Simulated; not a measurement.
## Molecular dynamics of C2H7B

Input file:

```yaml
crystal:
  periodic: [false, false, false]
  atoms:
    - { symbol: B, position_ang: [-0.406648, -0.190225, 0.713244] }
    - { symbol: H, position_ang: [0.785402, -0.015028, 1.143915] }
    - { symbol: C, position_ang: [1.52888, 0.127271, 0.025908] }
    - { symbol: H, position_ang: [1.634336, -0.788284, -0.55627] }
    - { symbol: H, position_ang: [1.336837, 0.995884, -0.603448] }
    - { symbol: H, position_ang: [2.414958, 0.291384, 0.643087] }
    - { symbol: C, position_ang: [-1.108251, -0.155949, -0.669233] }
    - { symbol: H, position_ang: [-2.116049, -0.573377, -0.618574] }
    - { symbol: H, position_ang: [-1.226232, 0.915906, -0.896727] }
    - { symbol: H, position_ang: [-0.566834, -0.607682, -1.5077] }
basis:
  gaussian: { orbitals: def2-SVP }
hamiltonian:
  xc: { name: BHLYP }
  dispersion: d4
md:
  timestep: 0.5
  n_steps: 200
  ensemble: nve
  temperature: 300.0
  initial_velocities: maxwell_boltzmann
  seed: 6794
```

Run as:

```bash
$ dft run input.yaml --threads 2 --pin off --max-ram 3072MiB --backend cpu --events-out ev --progress --plain --runs-dir out
```

It starts at the highest image of a converged band. Of that band: Neighbouring images differ by up to 3.4 eV, so the band resolves the path poorly. A vibrational analysis at the climbing image gives one clearly imaginary mode, 1214i cm⁻¹: a first-order saddle point.

Output, in part (step lines, the closing report, with atoms numbered from 0):

```
md step     0: t =     0.00 fs  T =   300.0 K  F+E_penalty+E_count = -2856.30013171 eV  E_kin = 0.310224 eV  conserved = -2855.98990771 eV  (25 SCF iters)
[... lines left out ...]
Total energy: -2857.20063499 eV, -105.0001866556 hartree
Atom 0 at    -2.688728    -0.612010     0.704296 Å, force    -0.283961     0.006208     0.296812 eV/Å
Atom 1 at     4.123416     1.132379     0.232856 Å, force     0.339362     0.068029     0.003734 eV/Å
Atom 2 at     3.508578     0.402728    -0.281017 Å, force     1.793616    -1.687331    -0.647206 eV/Å
Atom 3 at     3.197799    -0.370688     0.421608 Å, force     0.024500    -0.046502     0.046418 eV/Å
Atom 4 at     2.662365     0.883177    -0.660310 Å, force    -1.583400     0.868158    -0.705299 eV/Å
Atom 5 at     4.057902    -0.095289    -1.152071 Å, force    -0.583856     0.796458     1.303020 eV/Å
Atom 6 at    -1.664863    -0.138906    -0.310815 Å, force    -0.027580    -0.631206    -0.463313 eV/Å
Atom 7 at    -1.595595    -0.998140    -1.004280 Å, force     0.059566     0.065753     0.034139 eV/Å
Atom 8 at    -1.980701     0.719838    -0.901252 Å, force     0.026391     0.317608     0.052131 eV/Å
Atom 9 at    -0.686302    -0.014499     0.150118 Å, force     0.235362     0.242825     0.079565 eV/Å
Dipole moment:     0.406999     0.195323    -0.408886 e Å
```

The steps, from the saved trajectory:

| time (fs) | T (K) | potential energy less start (eV) | conserved less start (meV/atom) |
| --- | --- | --- | --- |
| 0.0 | 300 | 0.000 | 0.00 |
| 3.0 | 180 | 0.126 | 0.23 |
| 6.0 | 215 | 0.089 | 0.09 |
| 9.0 | 248 | 0.055 | 0.14 |
| 12.0 | 326 | -0.024 | 0.19 |
| 15.0 | 529 | -0.236 | 0.05 |
| 18.0 | 625 | -0.334 | 0.22 |
| 21.0 | 828 | -0.545 | 0.05 |
| 24.0 | 892 | -0.611 | 0.12 |
| 27.0 | 924 | -0.644 | 0.15 |
| 30.0 | 1022 | -0.746 | 0.05 |
| 33.0 | 1030 | -0.753 | 0.22 |
| 36.0 | 1188 | -0.918 | 0.03 |
| 39.0 | 1150 | -0.877 | 0.19 |
| 42.0 | 1182 | -0.911 | 0.12 |
| 45.0 | 1218 | -0.948 | 0.09 |
| 48.0 | 1174 | -0.902 | 0.18 |
| 51.0 | 1208 | -0.939 | 0.02 |
| 54.0 | 1081 | -0.805 | 0.22 |
| 57.0 | 1121 | -0.848 | 0.07 |
| 60.0 | 1098 | -0.823 | 0.16 |
| 63.0 | 1118 | -0.844 | 0.16 |
| 66.0 | 1172 | -0.901 | 0.08 |
| 69.0 | 1143 | -0.869 | 0.21 |
| 72.0 | 1254 | -0.986 | 0.02 |
| 75.0 | 1183 | -0.911 | 0.18 |
| 78.0 | 1195 | -0.924 | 0.08 |
| 81.0 | 1139 | -0.867 | 0.12 |
| 84.0 | 1080 | -0.805 | 0.19 |
| 87.0 | 1111 | -0.838 | 0.08 |
| 90.0 | 1055 | -0.778 | 0.23 |
| 93.0 | 1155 | -0.884 | 0.05 |
| 96.0 | 1155 | -0.882 | 0.14 |
| 99.0 | 1200 | -0.930 | 0.10 |

The run went to its last step. The conserved energy stayed within 0.25 meV per atom of its start (net change 0.19 meV per atom), so the integration is sound. The system heated up, since it started high on the potential surface and ran downhill. A run of 0.1 ps of so small a system gives no equilibrium averages. The orbitals stay closed-shell, which can raise the energy where a bond breaks towards radicals; this wasn't checked here.

The step under study would form H2–C3 and break B1–H2, B1–C3. These pairs go: H2–C3 1.35 → 1.08 Å, B1–H2 1.28 → 7.05 Å, B1–C3 2.08 → 6.36 Å. In the last frame they stand as after the step (other bonds may differ from the relaxed reactants and products). It ends as CH3B + CH4. Pairs count as bonded within 1.25 times the sum of covalent radii (0.12 Å more for H–H).

Last frame:

```xyz
10
Properties=species:S:1:pos:R:3
B -2.689 -0.612 0.704
H 4.123 1.132 0.233
C 3.509 0.403 -0.281
H 3.198 -0.371 0.422
H 2.662 0.883 -0.660
H 4.058 -0.095 -1.152
C -1.665 -0.139 -0.311
H -1.596 -0.998 -1.004
H -1.981 0.720 -0.901
H -0.686 -0.015 0.150
```

Run time: 2.8 min on 2 threads of Arm Neoverse V2, on a shared host, peak memory 0.15 GiB.
